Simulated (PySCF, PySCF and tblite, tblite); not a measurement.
# pyrrolidine (C4H9N): conformers and averaged spectra

Which conformers does pyrrolidine (C4H9N) (`C1CCNC1`) populate, and what do their averaged NMR parameters look like?

Computed with tblite 0.8.0 (tight binding) and PySCF 2.14.0 (DFT, with response routines of our own); each step states its level. Atoms count from 0 throughout.

## (1) The starting structure

14 atoms, charge 0, multiplicity 1; geometry from: MMFF94s geometry.

Bonds of the start (Å): C0–C1 1.54, C0–C4 1.52, C0–H5 1.09, C0–H6 1.09, C1–C2 1.52, C1–H7 1.10, C1–H8 1.08, C2–H10 1.10, C2–H9 1.11, C2–N3 1.45, C4–H12 1.09, C4–H13 1.10, N3–C4 1.46, N3–H11 1.02.

## (2) GFN2-xTB relaxation, conformer 1

What the job is given:

```
{"job": {"xc": "GFN2-xTB", "basis": "xTB", "kind": "relax"}, "charge": 0, "multiplicity": 1}
C      1.036000     0.430700    -0.281000
C     -0.385400     0.992100    -0.460900
C     -1.294100    -0.144700    -0.021900
N     -0.488800    -0.963700     0.857700
C      0.833400    -0.984100     0.241800
H      1.581500     0.445800    -1.223800
H      1.579500     1.043200     0.443900
H     -0.508800     1.868800     0.197600
H     -0.568400     1.293200    -1.482300
H     -2.207500     0.226400     0.480300
H     -1.622100    -0.733800    -0.894600
H     -0.413900    -0.498700     1.768000
H      1.612400    -1.274700     0.950000
H      0.845500    -1.701000    -0.596800
```

The run is started by

```bash
$ OMP_NUM_THREADS=1 python ens_run.py task.json out
```

This one command runs the whole study; its stages follow in the order run.

Standard output:

```text
step      E/eV     max force
  0    -437.27409    0.814
  1    -437.30277    0.378
  2    -437.31219    0.259
  3    -437.32220    0.217
  4    -437.32598    0.238
  5    -437.32993    0.163
  6    -437.33206    0.133
  7    -437.33336    0.095
  8    -437.33387    0.059
  9    -437.33420    0.042
 10    -437.33456    0.048
 11    -437.33497    0.053
 12    -437.33530    0.045
 13    -437.33550    0.030
 14    -437.33550    0.030
 15    -437.33557    0.023
 16    -437.33566    0.011
 17    -437.33567    0.009
 18    -437.33569    0.007
 19    -437.33569    0.007
 20    -437.33569    0.005
 21    -437.33570    0.004
 22    -437.33570    0.003
```

The energy fell by 0.062 eV, and the atoms moved 0.03 Å (root mean square).

**GFN2-xTB relaxation, conformer 2**

What the job is given:

```
{"job": {"xc": "GFN2-xTB", "basis": "xTB", "kind": "relax"}, "charge": 0, "multiplicity": 1}
C     -1.057200    -0.506700    -0.256300
C      0.277700    -1.167300    -0.022900
C      1.254100    -0.034400     0.272100
N      0.621300     1.126400    -0.389700
C     -0.805500     0.982600    -0.092100
H     -1.421700    -0.734500    -1.270900
H     -1.824600    -0.851400     0.446900
H      0.247700    -1.873600     0.826300
H      0.592600    -1.729900    -0.906900
H      1.325500     0.141100     1.352600
H      2.241600    -0.230300    -0.130000
H      0.981800     1.987600     0.001100
H     -1.026900     1.308400     0.935600
H     -1.406900     1.581600    -0.788000
```

Standard output:

```text
step      E/eV     max force
  0    -437.21770    1.266
  1    -437.25250    0.221
  2    -437.25560    0.207
  3    -437.26523    0.257
  4    -437.26866    0.203
  5    -437.27141    0.081
  6    -437.27239    0.082
  7    -437.27323    0.085
  8    -437.27365    0.055
  9    -437.27390    0.041
 10    -437.27409    0.050
 11    -437.27432    0.056
 12    -437.27452    0.037
 13    -437.27452    0.037
 14    -437.27459    0.019
 15    -437.27464    0.015
 16    -437.27468    0.024
 17    -437.27476    0.031
 18    -437.27484    0.030
 19    -437.27493    0.023
 20    -437.27502    0.025
 21    -437.27512    0.027
 22    -437.27522    0.029
 23    -437.27531    0.025
 24    -437.27537    0.020
 25    -437.27543    0.019
 26    -437.27549    0.020
 27    -437.27554    0.017
 28    -437.27558    0.018
 29    -437.27560    0.013
 30    -437.27562    0.012
 31    -437.27563    0.008
 32    -437.27563    0.006
 33    -437.27563    0.004
```

The energy fell by 0.058 eV, and the atoms moved 0.04 Å (root mean square).

## (3) DFT optimisation, start 1: PBE0-D3(BJ)/def2-SVP

What the job is given:

```
{"job": {"kind": "geom", "xc": "PBE0", "basis": "def2-SVP", "d3": "d3bj", "grid": 1, "maxiter": 40}, "charge": 0, "multiplicity": 1}
C      1.047851     0.457230    -0.292533
C     -0.374790     1.018093    -0.465140
C     -1.290133    -0.141504    -0.012988
N     -0.493229    -0.982753     0.865115
C      0.822330    -0.973197     0.246187
H      1.601934     0.444624    -1.228938
H      1.613774     1.049421     0.427244
H     -0.527137     1.891598     0.169649
H     -0.581536     1.307891    -1.493419
H     -2.195462     0.198941     0.487995
H     -1.577363    -0.749310    -0.876205
H     -0.433990    -0.546325     1.781924
H      1.588602    -1.289526     0.952751
H      0.798470    -1.685656    -0.583808
```

Standard output:

```text
step      E/eV     max force
  0     -5773.81600   0.5641
  1     -5773.84000   0.1375
  2     -5773.84053   0.0068
```

It took 11 s on 1 thread of Arm Neoverse V2, shared host; peak memory 0.47 GiB.

Gain 0.025 eV; displacement 0.02 Å root mean square.

## (4) DFT optimisation, start 2: PBE0-D3(BJ)/def2-SVP

What the job is given:

```
{"job": {"kind": "geom", "xc": "PBE0", "basis": "def2-SVP", "d3": "d3bj", "grid": 1, "maxiter": 40}, "charge": 0, "multiplicity": 1}
C     -1.078029    -0.512483    -0.258517
C      0.284975    -1.187132    -0.013123
C      1.238797    -0.024164     0.286515
N      0.612151     1.097308    -0.387162
C     -0.800985     0.985237    -0.079503
H     -1.422686    -0.711875    -1.271391
H     -1.840547    -0.860141     0.436349
H      0.251054    -1.894587     0.813584
H      0.610703    -1.719458    -0.904766
H      1.316699     0.126380     1.377548
H      2.241820    -0.186167    -0.111577
H      1.002919     1.989572    -0.104223
H     -1.034997     1.289528     0.955776
H     -1.382552     1.607509    -0.761678
```

Standard output:

```text
step      E/eV     max force
  0     -5773.82455   0.4612
  1     -5773.84626   0.1429
  2     -5773.84696   0.0352
  3     -5773.84707   0.0071
```

Run time: 14 s. Hardware: 1 thread of Arm Neoverse V2, shared host; peak memory 0.47 GiB.

Gain 0.023 eV; displacement 0.02 Å root mean square.

## (5) Shieldings, conformer 1: PBE0/pcSseg-1 in chloroform

What the job is given:

```
{"job": {"xc": "PBE0", "basis": "pcSseg-1", "solvent": "chloroform", "kind": "nmr", "pop": true}, "charge": 0, "multiplicity": 1}
C      1.048944     0.451998    -0.296618
C     -0.378312     1.015589    -0.467331
C     -1.291910    -0.141767    -0.008643
N     -0.495704    -0.987923     0.865002
C      0.822680    -0.974005     0.252585
H      1.619361     0.447252    -1.237781
H      1.625104     1.057291     0.420605
H     -0.527197     1.902079     0.168990
H     -0.591978     1.327738    -1.500852
H     -2.211206     0.193688     0.494083
H     -1.604786    -0.740016    -0.882781
H     -0.437816    -0.551694     1.784387
H      1.594217    -1.300421     0.965648
H      0.827924    -1.700282    -0.579458
```

Standard output:

```text
coarse grid: 10992 points
cycle   1  E = -212.2445614863  dE =  4.662e-01  |g| = 3.342e-01  |ddm| = 3.166e+00
cycle   2  E = -212.2410777978  dE =  3.484e-03  |g| = 3.719e-01  |ddm| = 6.510e-01
cycle   3  E = -212.2743092229  dE = -3.323e-02  |g| = 4.191e-02  |ddm| = 3.469e-01
cycle   4  E = -212.2746249198  dE = -3.157e-04  |g| = 1.015e-02  |ddm| = 3.338e-02
cycle   5  E = -212.2746383031  dE = -1.338e-05  |g| = 6.673e-03  |ddm| = 1.332e-02
cycle   6  E = -212.2746478990  dE = -9.596e-06  |g| = 3.231e-04  |ddm| = 5.016e-03
final grid: 104176 points
cycle   7  E = -212.3035830908  dE = -2.915e-05  |g| = 7.791e-03  |ddm| = 2.595e-02
cycle   8  E = -212.3035762331  dE =  6.858e-06  |g| = 9.539e-03  |ddm| = 1.458e-02
cycle   9  E = -212.3035986446  dE = -2.241e-05  |g| = 3.312e-04  |ddm| = 7.822e-03
cycle  10  E = -212.3035986639  dE = -1.933e-08  |g| = 1.298e-04  |ddm| = 3.254e-04
cycle  11  E = -212.3035986668  dE = -2.890e-09  |g| = 5.139e-05  |ddm| = 1.197e-04
cycle  12  E = -212.3035986673  dE = -5.299e-10  |g| = 3.955e-06  |ddm| = 4.307e-05
converged SCF energy = -212.3035986673

GIAO shielding tensors (ppm)
atom      isotropic    diamagn.    paramagn.     s11        s22        s33       span
  0 C      157.884     248.256     -90.372    129.611    168.419    175.623     46.012
  1 C      157.794     248.244     -90.450    129.672    168.133    175.576     45.904
  2 C      133.800     245.489    -111.690     94.553    137.623    169.224     74.670
  3 N      206.569     320.765    -114.195    173.002    216.034    230.672     57.670
  4 C      133.843     245.469    -111.626     94.501    137.662    169.367     74.866
  5 H       29.693      29.909      -0.216     24.956     27.261     36.864     11.908
  6 H       29.915      30.360      -0.445     24.706     27.898     37.142     12.436
  7 H       29.924      30.368      -0.445     24.707     27.908     37.155     12.448
  8 H       29.688      29.901      -0.213     24.964     27.247     36.854     11.890
  9 H       28.252      29.141      -0.889     23.510     26.572     34.674     11.164
 10 H       28.917      29.502      -0.584     23.007     27.560     36.185     13.178
 11 H       30.839      32.971      -2.132     22.880     28.441     41.197     18.317
 12 H       28.250      29.142      -0.891     23.508     26.579     34.665     11.157
 13 H       28.908      29.492      -0.584     22.986     27.562     36.177     13.190
```

Wall time 8.9 s (1 thread of Arm Neoverse V2, shared host); peak memory 0.68 GiB.

This run: HOMO -6.62 eV, LUMO 1.37 eV; dipole 1.56 D.

## (6) Single-point energy, conformer 1: PBE0/def2-TZVP in chloroform

The job, as its differences from that of step 5:

```diff
@@ -1,2 +1,2 @@
-{"job": {"xc": "PBE0", "basis": "pcSseg-1", "solvent": "chloroform", "kind": "nmr", "pop": true}, "charge": 0, "multiplicity": 1}
+{"job": {"xc": "PBE0", "basis": "def2-TZVP", "solvent": "chloroform", "kind": "sp"}, "charge": 0, "multiplicity": 1}
 C      1.048944     0.451998    -0.296618
```

Standard output:

```text
coarse grid: 10992 points
cycle   1  E = -212.3872937981  dE =  4.546e-01  |g| = 3.554e-01  |ddm| = 2.551e+00
cycle   2  E = -212.3781366627  dE =  9.157e-03  |g| = 4.205e-01  |ddm| = 8.630e-01
cycle   3  E = -212.4205600380  dE = -4.242e-02  |g| = 4.529e-02  |ddm| = 5.205e-01
cycle   4  E = -212.4209237507  dE = -3.637e-04  |g| = 1.543e-02  |ddm| = 4.391e-02
cycle   5  E = -212.4209628553  dE = -3.910e-05  |g| = 7.706e-03  |ddm| = 1.766e-02
cycle   6  E = -212.4209755850  dE = -1.273e-05  |g| = 5.071e-04  |ddm| = 5.627e-03
cycle   7  E = -212.4209756357  dE = -5.063e-08  |g| = 2.502e-04  |ddm| = 5.848e-04
final grid: 104176 points
cycle   8  E = -212.4081643340  dE = -6.664e-05  |g| = 7.674e-03  |ddm| = 7.730e-02
cycle   9  E = -212.4081569864  dE =  7.348e-06  |g| = 9.427e-03  |ddm| = 1.697e-02
cycle  10  E = -212.4081786362  dE = -2.165e-05  |g| = 5.431e-04  |ddm| = 9.107e-03
cycle  11  E = -212.4081786884  dE = -5.212e-08  |g| = 2.247e-04  |ddm| = 6.459e-04
cycle  12  E = -212.4081786974  dE = -9.062e-09  |g| = 7.895e-05  |ddm| = 2.132e-04
cycle  13  E = -212.4081786987  dE = -1.271e-09  |g| = 4.011e-06  |ddm| = 7.472e-05
cycle  14  E = -212.4081786987  dE = -3.013e-12  |g| = 2.162e-06  |ddm| = 8.126e-06
converged SCF energy = -212.4081786987
```

It took 8.9 s on 1 thread of Arm Neoverse V2, shared host; peak memory 0.88 GiB.

Key values: HOMO -6.64 eV, LUMO 1.16 eV; dipole 1.57 D.

## (7) Shieldings, conformer 2: PBE0/pcSseg-1 in chloroform

What the job is given:

```
{"job": {"xc": "PBE0", "basis": "pcSseg-1", "solvent": "chloroform", "kind": "nmr", "pop": false}, "charge": 0, "multiplicity": 1}
C     -1.078566    -0.508169    -0.258900
C      0.288823    -1.185017    -0.012958
C      1.239056    -0.019236     0.288015
N      0.611011     1.090917    -0.398131
C     -0.797785     0.988698    -0.077670
H     -1.428598    -0.710341    -1.281345
H     -1.860095    -0.861266     0.429253
H      0.263575    -1.911972     0.811637
H      0.617968    -1.724143    -0.912829
H      1.304806     0.131284     1.389504
H      2.262688    -0.192099    -0.080341
H      1.012007     1.991220    -0.150076
H     -1.028032     1.285310     0.970792
H     -1.407537     1.624341    -0.739120
```

Standard output:

```text
coarse grid: 10992 points
cycle   1  E = -212.2423818477  dE =  4.921e-01  |g| = 3.424e-01  |ddm| = 3.185e+00
cycle   2  E = -212.2337705350  dE =  8.611e-03  |g| = 4.080e-01  |ddm| = 6.778e-01
cycle   3  E = -212.2734934750  dE = -3.972e-02  |g| = 3.849e-02  |ddm| = 3.681e-01
cycle   4  E = -212.2737439518  dE = -2.505e-04  |g| = 1.249e-02  |ddm| = 3.209e-02
cycle   5  E = -212.2737699208  dE = -2.597e-05  |g| = 6.189e-03  |ddm| = 1.303e-02
cycle   6  E = -212.2737780100  dE = -8.089e-06  |g| = 3.471e-04  |ddm| = 4.528e-03
final grid: 104176 points
cycle   7  E = -212.3028230883  dE = -2.675e-05  |g| = 7.776e-03  |ddm| = 2.468e-02
cycle   8  E = -212.3028152532  dE =  7.835e-06  |g| = 9.757e-03  |ddm| = 1.475e-02
cycle   9  E = -212.3028387228  dE = -2.347e-05  |g| = 4.092e-04  |ddm| = 7.976e-03
cycle  10  E = -212.3028387502  dE = -2.746e-08  |g| = 1.910e-04  |ddm| = 3.835e-04
cycle  11  E = -212.3028387572  dE = -6.936e-09  |g| = 3.816e-05  |ddm| = 1.401e-04
cycle  12  E = -212.3028387575  dE = -2.983e-10  |g| = 4.861e-06  |ddm| = 4.175e-05
converged SCF energy = -212.3028387575

GIAO shielding tensors (ppm)
atom      isotropic    diamagn.    paramagn.     s11        s22        s33       span
  0 C      159.954     246.843     -86.889    135.149    170.112    174.601     39.452
  1 C      159.956     246.847     -86.891    135.152    170.117    174.598     39.445
  2 C      135.586     245.392    -109.806    112.288    125.137    169.332     57.044
  3 N      210.609     319.712    -109.103    158.348    199.861    273.619    115.271
  4 C      135.577     245.398    -109.821    112.284    125.128    169.320     57.035
  5 H       29.646      29.499       0.148     24.369     27.477     37.094     12.726
  6 H       29.794      29.415       0.379     25.300     27.342     36.740     11.440
  7 H       29.794      29.417       0.377     25.301     27.341     36.739     11.439
  8 H       29.647      29.500       0.147     24.371     27.475     37.094     12.723
  9 H       28.849      29.740      -0.890     23.391     27.349     35.808     12.417
 10 H       28.214      28.835      -0.621     23.994     25.809     34.838     10.844
 11 H       30.682      31.542      -0.860     21.587     28.315     42.145     20.557
 12 H       28.849      29.740      -0.890     23.392     27.348     35.807     12.415
 13 H       28.214      28.836      -0.622     23.994     25.809     34.839     10.844
```

Wall time 7.8 s (1 thread of Arm Neoverse V2, shared host); peak memory 0.7 GiB.

This run: HOMO -6.35 eV, LUMO 1.46 eV; dipole 1.13 D.

## (8) Single-point energy, conformer 2: PBE0/def2-TZVP in chloroform

The job, as its differences from that of step 7:

```diff
@@ -1,2 +1,2 @@
-{"job": {"xc": "PBE0", "basis": "pcSseg-1", "solvent": "chloroform", "kind": "nmr", "pop": false}, "charge": 0, "multiplicity": 1}
+{"job": {"xc": "PBE0", "basis": "def2-TZVP", "solvent": "chloroform", "kind": "sp"}, "charge": 0, "multiplicity": 1}
 C     -1.078566    -0.508169    -0.258900
```

Standard output:

```text
coarse grid: 10992 points
cycle   1  E = -212.3852892534  dE =  4.802e-01  |g| = 3.643e-01  |ddm| = 2.549e+00
cycle   2  E = -212.3698512283  dE =  1.544e-02  |g| = 4.586e-01  |ddm| = 8.026e-01
cycle   3  E = -212.4200171101  dE = -5.017e-02  |g| = 4.224e-02  |ddm| = 4.769e-01
cycle   4  E = -212.4203048441  dE = -2.877e-04  |g| = 1.836e-02  |ddm| = 4.169e-02
cycle   5  E = -212.4203672676  dE = -6.242e-05  |g| = 6.848e-03  |ddm| = 1.653e-02
cycle   6  E = -212.4203771039  dE = -9.836e-06  |g| = 5.124e-04  |ddm| = 4.738e-03
final grid: 104176 points
cycle   7  E = -212.4076441693  dE = -6.122e-05  |g| = 8.071e-03  |ddm| = 6.955e-02
cycle   8  E = -212.4076348553  dE =  9.314e-06  |g| = 1.019e-02  |ddm| = 1.577e-02
cycle   9  E = -212.4076602697  dE = -2.541e-05  |g| = 5.860e-04  |ddm| = 8.563e-03
cycle  10  E = -212.4076603259  dE = -5.615e-08  |g| = 2.794e-04  |ddm| = 6.635e-04
cycle  11  E = -212.4076603404  dE = -1.449e-08  |g| = 6.412e-05  |ddm| = 2.259e-04
cycle  12  E = -212.4076603412  dE = -8.474e-10  |g| = 6.161e-06  |ddm| = 7.192e-05
converged SCF energy = -212.4076603412
```

It took 8 s on 1 thread of Arm Neoverse V2, shared host; peak memory 0.85 GiB.

In short: HOMO -6.39 eV, LUMO 1.24 eV; dipole 1.11 D.

(Part 1 of 2 ends here.)
